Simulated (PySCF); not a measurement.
A run for PySCF: U-HF/6-31G* on CS, a point of a bond scan (R = 1.838 Å).

```python
from pyscf import gto, scf, dft, mp
from pyscf.data.elements import chemcore

mol = gto.M(
    atom='''
    C    -0.00000000   -0.00000000   -1.11416208
    S     0.00000000    0.00000000    0.72420535
    ''',
    basis='6-31g*',
    cart=True,
    charge=0, spin=0, verbose=3, max_memory=1800)
mf = scf.UHF(mol)
mf.conv_tol = 1e-8
mf.max_cycle = 100
mf.init_guess_breaksym = True
mf.kernel()
if not mf.converged:
    mf = mf.newton().run(mf.mo_coeff, mf.mo_occ)
for _ in range(4):
    mo, _, stable, _ = mf.stability(return_status=True)
    if stable:
        break
    mf.kernel(mf.make_rdm1(mo, mf.mo_occ))
```

It printed:

```
converged SCF energy = -435.231994136115  <S^2> = 3.2916884e-07  2S+1 = 1.0000007
<class 'pyscf.scf.uhf.UHF'> wavefunction has an internal instability
converged SCF energy = -435.237427818729  <S^2> = 0.64143694  2S+1 = 1.8883188
<class 'pyscf.scf.uhf.UHF'> wavefunction has an internal instability
converged SCF energy = -435.242373788021  <S^2> = 0.67757708  2S+1 = 1.9262161
<class 'pyscf.scf.uhf.UHF'> wavefunction is stable in the internal stability analysis
```

The run converged. Its determinant has ⟨S²⟩ = 0.68, a mixture of spin states.

Cost: about 0.9 core-seconds (a rough figure).
